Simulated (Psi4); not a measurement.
# P4 (SMILES P12P3P1P23): HSE06/def2-SVPD

Aim: the vertical singlet–triplet gap of P4 at HSE06/def2-SVPD, from 2 runs. 

The calculation is run with Psi4 1.11.

1 further run of the same task is left out (it didn't finish).

**1. Starting point**

The species is P4 (4 atoms), meant as a singlet with charge 0. SMILES: `P12P3P1P23`. The coordinates come from a PBE0-D4/def2-TZVP relaxation.

Bond lengths: P1–P2 2.184 Å, P1–P3 2.184 Å, P2–P3 2.184 Å, P1–P4 2.184 Å, P2–P4 2.184 Å, P3–P4 2.184 Å. Some angles: P1–P2–P3 60.0°, P1–P2–P4 60.0°, P3–P2–P4 60.0°, P2–P1–P3 60.0°, P2–P1–P4 60.0°, P3–P1–P4 60.0°, P1–P3–P2 60.0°, P1–P3–P4 60.0°, P2–P3–P4 60.0°, P1–P4–P2 60.0°.

**2. Energy and forces at HSE06/def2-SVPD**

The input, run.py:

```python
import numpy as np
from ase.calculators.psi4 import Psi4
from ase import Atoms

a = Atoms(['P', 'P', 'P', 'P'], positions=[
    [-0.724800, -0.100000, 1.119400],
    [1.294900, 0.109800, 0.315700],
    [-0.185000, -1.091700, -0.749800],
    [-0.385100, 1.081900, -0.685200],
])
calc = Psi4(atoms=a, method='hse06', basis='def2-SVPD', memory='1600MB', num_threads=1, charge=0, multiplicity=1, label='calc')
calc.psi4.set_options({'puream': True, 'e_convergence': 1e-09, 'd_convergence': 1e-08, 'scf_type': 'pk', 'dft_radial_points': 99, 'dft_spherical_points': 590})
a.calc = calc

forces = a.get_forces()
print(f'energy: {a.get_potential_energy():.6f} eV')
print('forces / eV A^-1')
print(np.round(forces, 5))
```

Run with:

```bash
python run.py
```

calc.dat:

```text
[...]
  Running in c1 symmetry.
[...]
  Nuclear repulsion =  327.132424195368571
[...]
  Multiplicity = 1
[...]
  Nalpha       = 30
  Nbeta        = 30
[...]
    Number of basis functions: 96
[...]
   @RKS iter   1: -1364.54255343792374    2.21182e-01   3.25101e-03 DIIS/ADIIS
[...]
   @RKS iter   8: -1364.60436626069418   -7.54881e-11   2.58167e-09 DIIS
[...]
    Orbital Energies [Eh]
    ---------------------
    Doubly Occupied:
       1A    -77.223128     2A    -77.223097     3A    -77.223093
       4A    -77.223092     5A     -6.625676     6A     -6.625543
       7A     -6.625541     8A     -6.625540     9A     -4.764682
      10A     -4.764144    11A     -4.764142    12A     -4.764140
      13A     -4.762671    14A     -4.762670    15A     -4.762633
      16A     -4.762633    17A     -4.762631    18A     -4.762500
      19A     -4.762499    20A     -4.762498    21A     -0.832452
      22A     -0.546102    23A     -0.546091    24A     -0.546088
      25A     -0.352597    26A     -0.297512    27A     -0.297503
      28A     -0.297498    29A     -0.268069    30A     -0.268066
[...]
  @RKS Final Energy: -1364.60436626069418
   => Energetics <=
    Nuclear Repulsion Energy =            327.1324241953685714
    One-Electron Energy =               -2539.3334609464855021
    Two-Electron Energy =                 918.4515388723328897
    DFT Exchange-Correlation Energy =     -70.8548683819100376
    Empirical Dispersion Energy =           0.0000000000000000
    VV10 Nonlocal Energy =                  0.0000000000000000
    Total Energy =                      -1364.6043662606941780
[...]
 Multipole Moments:
 ------------------------------------------------------------------------------------
     Multipole            Electronic (a.u.)      Nuclear  (a.u.)        Total (a.u.)
 ------------------------------------------------------------------------------------
 L = 1.  Multiply by 2.5417464519 to convert [e a0] to [Debye]
 Dipole X            :         -0.0000049           -0.0000000           -0.0000049
 Dipole Y            :         -0.0000029           -0.0000000           -0.0000029
 Dipole Z            :         -0.0000025            0.0000000           -0.0000025
 Magnitude           :                                                    0.0000062
[...]
  -Total Gradient:
     Atom            X                  Y                   Z
    ------   -----------------  -----------------  -----------------
       1        0.007012515882     0.000966987300    -0.010853006843
       2       -0.012515381495    -0.001066477211    -0.003053255235
       3        0.001785094106     0.010590482142     0.007271064749
       4        0.003717667205    -0.010489111435     0.006636187092
[...]
```

The script printed:

```text
energy: -37132.776181 eV
forces / eV A^-1
[[-0.3606  -0.04972  0.55808]
 [ 0.64357  0.05484  0.157  ]
 [-0.09179 -0.54458 -0.37389]
 [-0.19117  0.53937 -0.34125]]
```

Wall time 44 s (1 thread of Intel Xeon Platinum 8259CL at 2.50GHz (Skylake/Cascade Lake), shared host); peak memory 0.72 GiB.

**3. The triplet at the same level**

The input, p4.py:

```python
import psi4

psi4.set_memory('1600 MB')
psi4.set_num_threads(1)
psi4.core.set_output_file('p4.out', False)

geom = psi4.geometry("""
0 3
P     -0.724800    -0.100000     1.119400
P      1.294900     0.109800     0.315700
P     -0.185000    -1.091700    -0.749800
P     -0.385100     1.081900    -0.685200
units angstrom
symmetry c1
no_reorient
no_com
""")

psi4.set_options({
    'basis': 'def2-SVPD',
    'reference': 'uks',
    'puream': True,
    'e_convergence': 1e-09,
    'd_convergence': 1e-08,
    'scf_type': 'pk',
    'dft_radial_points': 99,
    'dft_spherical_points': 590,
    'maxiter': 100,
})

E, wfn = psi4.gradient('HSE06', return_wfn=True)
psi4.oeprop(wfn, 'MAYER_INDICES', 'LOWDIN_CHARGES', 'QUADRUPOLE', title='HSE06')
print('gradient / Eh bohr^-1')
print(E.np.round(6))
print(f'energy = {wfn.energy():.10f} Eh')
```

Run with:

```bash
python p4.py
```

p4.out:

```text
[...]
  Running in c1 symmetry.
[...]
  Nuclear repulsion =  327.132424195368571
[...]
  Multiplicity = 3
[...]
  Nalpha       = 31
  Nbeta        = 29
[...]
    Number of basis functions: 96
[...]
   @UKS iter   1: -1364.36803047632930    3.95705e-01   2.98664e-03 ADIIS/DIIS
[...]
   @UKS iter  29: -1364.42878072988469    3.02407e-11   8.99611e-09 DIIS
[...]
   @S^2 Observed:                2.010350892E+00
[...]
    Orbital Energies [Eh]
    ---------------------
    Alpha Occupied:
       1A    -77.231999     2A    -77.231981     3A    -77.227631
       4A    -77.227612     5A     -6.635872     6A     -6.635801
       7A     -6.631792     8A     -6.631736     9A     -4.774711
      10A     -4.774671    11A     -4.774056    12A     -4.773786
      13A     -4.773678    14A     -4.773519    15A     -4.771852
      16A     -4.771819    17A     -4.768916    18A     -4.768787
      19A     -4.767630    20A     -4.767607    21A     -0.854789
      22A     -0.574826    23A     -0.568623    24A     -0.559988
      25A     -0.366384    26A     -0.328752    27A     -0.313834
      28A     -0.310918    29A     -0.295965    30A     -0.281199
      31A     -0.100385
[...]
  @UKS Final Energy: -1364.42878072988469
   => Energetics <=
    Nuclear Repulsion Energy =            327.1324241953685714
    One-Electron Energy =               -2538.6828418652876280
    Two-Electron Energy =                 917.9950152852231895
    DFT Exchange-Correlation Energy =     -70.8733783451888257
    Empirical Dispersion Energy =           0.0000000000000000
    VV10 Nonlocal Energy =                  0.0000000000000000
    Total Energy =                      -1364.4287807298846928
[...]
  -Total Gradient:
     Atom            X                  Y                   Z
    ------   -----------------  -----------------  -----------------
       1        0.003927483532    -0.015762290216    -0.021909378194
       2       -0.097708091673     0.061666529928    -0.060934124802
       3       -0.009363487810     0.008663446078     0.024112832963
       4        0.103140157701    -0.054569406003     0.058732438590
[...]
 Multipole Moments:
 ------------------------------------------------------------------------------------
     Multipole            Electronic (a.u.)      Nuclear  (a.u.)        Total (a.u.)
 ------------------------------------------------------------------------------------
 L = 1.  Multiply by 2.5417464519 to convert [e a0] to [Debye]
 Dipole X            :         -0.1339913           -0.0000000           -0.1339913
 Dipole Y            :         -0.1754554            0.0000000           -0.1754554
 Dipole Z            :          0.0515480            0.0028346            0.0543826
 Magnitude           :                                                    0.2273669
 L = 2.  Multiply by 1.3450342976 to convert [e a0^2] to [Debye ang]
 Quadrupole XX       :       -167.3892647          127.7349209          -39.6543437
 Quadrupole XY       :          1.4190510           -0.0008126            1.4182384
[...]
```

Standard output:

```text
gradient / Eh bohr^-1
[[ 0.003927 -0.015762 -0.021909]
 [-0.097708  0.061667 -0.060934]
 [-0.009363  0.008663  0.024113]
 [ 0.10314  -0.054569  0.058732]]
energy = -1364.4287807299 Eh
```

It took 1.8 min on 1 thread of Intel Xeon Platinum 8259CL at 2.50GHz (Skylake/Cascade Lake), shared host; peak memory 0.71 GiB.

**4. Outcome**

At HSE06/def2-SVPD:

| quantity | value |
| --- | --- |
| singlet: total energy | -1364.60437 Eh |
| singlet: dipole moment | 0.00 D |
| singlet: HOMO energy | -7.29 eV |
| singlet: LUMO energy | -1.06 eV |
| singlet: HOMO–LUMO gap | 6.23 eV |
| singlet: largest force on an atom | 0.667 eV/Å |
| triplet: total energy | -1364.42878 Eh |
| triplet: dipole moment | 0.58 D |
| triplet: HOMO energy (highest over α and β) | -2.73 eV |
| triplet: ⟨S²⟩ | 2.010 |
| triplet: largest force on an atom | 6.717 eV/Å |
| vertical energy of the triplet above the singlet | 4.778 eV |

In words: At this shape the triplet lies 4.78 eV (461 kJ/mol) above the singlet. The largest force (singlet) is 0.67 eV/Å: the shape isn't a stationary point for this species at this level.
